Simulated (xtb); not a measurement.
C2H6, charge +2, singlet, at a GFN2-xTB geometry of the parent state (a state made from the parent by changing its charge); xtb 6.7.1 with GFN2-xTB.

xtb was given this input:
```
$ xtb mol.xyz --gfn 2 --chrg 2 --uhf 0 --json

# file mol.xyz
8

C     -0.00063425    -0.00460240     0.76069610
C      0.00063425     0.00460240    -0.76069610
H      0.00531742     1.01117798     1.14976058
H     -0.88580270    -0.51053241     1.13981086
H      0.87762477    -0.52140267     1.14121540
H     -0.00531742    -1.01117798    -1.14976058
H     -0.87762477     0.52140267    -1.14121540
H      0.88580270     0.51053241    -1.13981086
```

Output, abridged:

```
   ID    Z sym.   atoms
    1    6 C      1, 2
    2    1 H      3-8

           -------------------------------------------------
          |                Calculation Setup                |
           -------------------------------------------------

           -------------------------------------------------
          |                 G F N 2 - x T B                 |
           -------------------------------------------------

          ...................................................
          :                      SETUP                      :
          :.................................................:
          :  # basis functions                  14          :
          :  # atomic orbitals                  14          :
          :  # shells                           10          :
          :  # electrons                        12          :
          :  max. iterations                   250          :
          :  Hamiltonian                  GFN2-xTB          :
          :  restarted?                      false          :
          :  GBSA solvation                  false          :
          :  PC potential                    false          :
          :  electronic temp.          300.0000000     K    :
          :  accuracy                    1.0000000          :
          :  -> integral cutoff          0.2500000E+02      :
          :  -> integral neglect         0.1000000E-07      :
          :  -> SCF convergence          0.1000000E-05 Eh   :
          :  -> wf. convergence          0.1000000E-03 e    :
          :  Broyden damping             0.4000000          :
          :  net charge                          2          :
          :  unpaired electrons                  0          :
          ...................................................

 iter      E             dE          RMSdq      gap      omega  full diag
   1     -6.0779148 -0.607791E+01  0.195E+00    0.00       0.0  T
   2     -6.0805772 -0.266249E-02  0.112E+00    0.00       1.0  T
   3     -6.0808935 -0.316294E-03  0.300E-01    0.00       1.0  T
   4     -6.0809262 -0.326740E-04  0.862E-02    0.00       1.0  T
   5     -6.0809265 -0.332632E-06  0.569E-03    0.00       6.2  T
   6     -6.0809266 -0.476880E-07  0.222E-03    0.00      15.9  T
   7     -6.0809266 -0.239923E-08  0.255E-04    0.00     138.6  T
   8     -6.0809266 -0.413181E-10  0.866E-05    0.00     408.5  T

   *** convergence criteria satisfied after 8 iterations ***

         :::::::::::::::::::::::::::::::::::::::::::::::::::::
         ::                     SUMMARY                     ::
         :::::::::::::::::::::::::::::::::::::::::::::::::::::
         :: total energy              -5.963404130346 Eh    ::
         :: gradient norm              0.149133449109 Eh/a0 ::
         :: HOMO-LUMO gap              0.000000275711 eV    ::
         ::.................................................::
         :: SCC energy                -6.080926425840 Eh    ::
         :: -> isotropic ES            0.469072785811 Eh    ::
         :: -> anisotropic ES         -0.046528251943 Eh    ::
         :: -> anisotropic XC          0.008863449688 Eh    ::
         :: -> dispersion             -0.000912531383 Eh    ::
         :: repulsion energy           0.117522295494 Eh    ::
         :: add. restraining           0.000000000000 Eh    ::
         :: total charge               2.000000000000 e     ::
         :::::::::::::::::::::::::::::::::::::::::::::::::::::

           -------------------------------------------------
          |                Property Printout                |
           -------------------------------------------------

    * Orbital Energies and Occupations

         #    Occupation            Energy/Eh            Energy/eV
      -------------------------------------------------------------
         1        2.0000           -1.1615851             -31.6083
         2        2.0000           -1.0919491             -29.7134
         3        2.0000           -1.0279083             -27.9708
         4        2.0000           -1.0279083             -27.9708
         5        2.0000           -1.0053257             -27.3563
         6        1.0000           -0.9497449             -25.8439 (HOMO)
         7        1.0000           -0.9497449             -25.8439 (LUMO)
         8                         -0.4182558             -11.3813
         9                         -0.3190421              -8.6816
        10                         -0.3190421              -8.6816
        11                         -0.3129492              -8.5158
        12                         -0.2852448              -7.7619
        13                         -0.2161067              -5.8806
        14                         -0.2161067              -5.8806
      -------------------------------------------------------------
                  HL-Gap            0.0000000 Eh            0.0000 eV
             Fermi-level           -0.9497449 Eh          -25.8439 eV

     #   Z          covCN         q      C6AA      α(0)
     1   6 C        3.750    -0.089    22.265     6.730
     2   6 C        3.750    -0.089    22.265     6.730
     3   1 H        0.925     0.363     0.549     1.159
     4   1 H        0.925     0.363     0.549     1.159
     5   1 H        0.925     0.363     0.549     1.159
     6   1 H        0.925     0.363     0.549     1.159
     7   1 H        0.925     0.363     0.549     1.159
     8   1 H        0.925     0.363     0.549     1.159

 Mol. C6AA /au·bohr⁶  :        192.195409
 Mol. C8AA /au·bohr⁸  :       4373.614837
 Mol. α(0) /au        :         20.410574

Wiberg/Mayer (AO) data.
largest (>0.10) Wiberg bond orders for each atom

 ---------------------------------------------------------------------------
     #   Z sym  total        # sym  WBO       # sym  WBO       # sym  WBO
 ---------------------------------------------------------------------------
     1   6 C    3.413 --     2 C    1.333     3 H    0.663     4 H    0.663
                             5 H    0.663
     2   6 C    3.413 --     1 C    1.333     6 H    0.663     8 H    0.663
                             7 H    0.663
     3   1 H    0.722 --     1 C    0.663
     4   1 H    0.722 --     1 C    0.663
     5   1 H    0.722 --     1 C    0.663
     6   1 H    0.722 --     2 C    0.663
     7   1 H    0.722 --     2 C    0.663
     8   1 H    0.722 --     2 C    0.663
 ---------------------------------------------------------------------------

Topologies differ in total number of bonds
Writing topology from bond orders to xtbtopo.mol

molecular dipole:
                 x           y           z       tot (Debye)
 q only:        0.000       0.000      -0.000
   full:        0.000       0.000      -0.000       0.000
molecular quadrupole (traceless):
                xx          xy          yy          xz          yz          zz
 q only:       -2.887       0.000      -2.886      -0.007      -0.052       5.773
  q+dip:       -2.663       0.000      -2.663      -0.007      -0.048       5.326
   full:       -2.523       0.000      -2.523      -0.006      -0.046       5.047

           -------------------------------------------------
          | TOTAL ENERGY               -5.963404130346 Eh   |
          | GRADIENT NORM               0.149133449109 Eh/α |
          | HOMO-LUMO GAP               0.000000275711 eV   |
           -------------------------------------------------

normal termination of xtb
```
